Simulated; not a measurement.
in.yaml

```yaml
crystal:
  periodic: [false, false, false]
  atoms:
    - {symbol: Al, position_ang: [0.000000, 0.000000, -0.200617]}
    - {symbol: H, position_ang: [0.000000, 1.767673, 2.685164]}
    - {symbol: H, position_ang: [0.000000, -1.767673, 2.685164]}
basis:
  gaussian: {orbitals: aug-cc-pVTZ}
total_charge: 1
magnetization: {spin_polarized: false, initial_magnetization: 2}
correlation: {method: ccsdtq, electrons: all}
```

```sh
$ dft run in.yaml --threads 1 --pin off --events-out ev --progress --plain --max-ram 2393MiB
```

**Question.** How does this run end?

**Answer.** Out of memory. The input was made wrong on purpose (too large for memory), so the run isn't a sound calculation of what was asked.
```
1116 factors; integrals over basis functions are off by at most 1.3e-7 eV
mean field evaluation 1: about -6602.5957 eV, gradient 6.4e0 eV
mean field evaluation 2: about -6602.5960 eV, gradient 6.4e0 eV
mean field evaluation 4: about -6603.5072 eV, gradient 9.0e-1 eV
mean field evaluation 8: about -6603.5227 eV, gradient 1.5e-2 eV
mean field evaluation 16: about -6603.5070 eV, gradient 9.0e-1 eV
mean field -6603.52274304 eV, -242.6749847784 hartree, gradient 7.3e-7 eV, S^2 2.000000; 0 other end points of the search recorded, 0 dependent functions left out
mean field evaluation 32: about -6601.9448 eV, gradient 5.9e0 eV
reference -6603.52274304 eV, -242.6749847784 hartree; 8, 6 occupied and 88, 90 virtual orbitals, 1116 factors
Error: with its amplitudes the run needs 240.55 GiB of memory by its plan, which may be too low or too high, and 2.33 GiB are given
refused for memory
```

The CCSDTQ/aug-cc-pVTZ run behind this (3 atoms in its input) lasted 11 s of wall time on one thread of Intel Xeon at 2.5 GHz. The host was shared, and the program was a development build.
